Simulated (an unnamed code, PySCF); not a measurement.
Complex: H2O (SMILES O) (first 3 atoms) with H2O (SMILES O); geometry from B3LYP-D3(BJ)/def2-TZVP, rigid monomers moved along the line of their centres of mass till O1···H5 is 3.48 Å.
(charge 0, multiplicity 1):
```xyz
6

O     -0.092     0.246     0.605
H      0.778     0.273     0.192
H     -0.551    -0.498     0.199
O      0.434    -0.646     4.923
H      0.273    -0.370     4.006
H      0.038     0.040     5.469
```

Interaction energies are E(AB) − E(A) − E(B) at the monomers' geometry in the complex; basis-set methods are counterpoise corrected. Rows marked so take none.

Correlated levels freeze the cores. Rows in 6-311+G** carry no dispersion term and start afresh at each structure.

Run with the unnamed code with Gaussian orbitals; PySCF for 6-311+G** rows, the dispersion terms. Each number belongs to the level named beside it.

Problem. What is the computed interaction energy (PBE0-D3(BJ)/def2-TZVPPD)?

Solution. -62 meV

Problem. What interaction energy does B3LYP/6-311+G** (no counterpoise) give?

Solution. -67 meV

Problem. Predict the interaction energy from CCSD(T)/aug-cc-pVDZ.

Solution. -58 meV
